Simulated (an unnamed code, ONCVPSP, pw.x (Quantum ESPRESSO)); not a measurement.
## Equation-of-state test of one ONCV potential (tin)

- Element: tin (Sn)
- Generator: ONCVPSP 4.0.1.1 (patched build)
- Type: optimised norm-conserving Vanderbilt (ONCV)
- Functional: PBEsol
- Relativity: scalar-relativistic
- Frozen core: [Kr] 4d10
- Valence charge: 4
- Reference configuration: 5s2 5p1.5 (charge +0.5)
- Partial waves: 5s: rc 2.15 bohr, ncon 3, nbas 6, qcut 2.8 1/bohr, 2 projectors, debl 0.7 Ha; 5p: rc 2.30 bohr, ncon 4, nbas 9, qcut 3.3 1/bohr, 2 projectors, debl 3.6 Ha
- Local potential: polynomial inside 1.55 bohr (lpopt 5, dvloc0 6 Ha)
- Core correction: none

Crystal test: bcc Sn in pw.x 7.5, no spin, 12³ k-points, Fermi–Dirac smearing 0.01 Ry, cutoffs 60/240 Ry. The reference is all-electron LAPW (unnamed code) with the same functional, mesh and smearing; V0 and B0 come from Birch–Murnaghan fits to the pressures at five volumes. Errors are pseudo minus all-electron; Δ is the rms difference of the E(V) curves that follow from these fits, minima aligned, over ±6 % about the mean V0. Mesh and smearing are coarse, so the numbers serve the comparison and aren't converged zero-temperature values; the lattice is a test structure that the element need not adopt.

```
V (Å³/atom)  P all-electron (GPa)  P pseudo (GPa)
     24.912                  2.89          -18.98
     25.567                  1.21          -18.73
     26.223                 -0.25          -18.48
     26.879                 -1.50          -18.21
     27.534                 -2.59          -17.93
```

All-electron: a0 = 3.738 Å (V0 = 26.10 Å³/atom), B0 = 55.2 GPa.

Pseudopotential: mean pressure error (GPa): -18.41. The pressure does not cross zero within the volumes sampled, so no fit is given. This is a poor potential for the solid. The pseudo pressure rises with volume over the whole range, a mechanical instability.

Question: At the middle volume, how do free energy and pressure move when the wave cutoff is lowered (ecutrho kept at four times it)?

Answer:

```
cutoff (Ry)  shift of F (meV/atom)  shift of P (GPa)
         27                  +55.9             -0.16
         36                  +18.5             -0.46
         48                   +3.8             +0.10
```

The run at the middle volume (72 k-points, 6 iterations) took about 11 s on one core of a shared host (Neoverse-N1, 64 threads, 124 GiB, load 47).
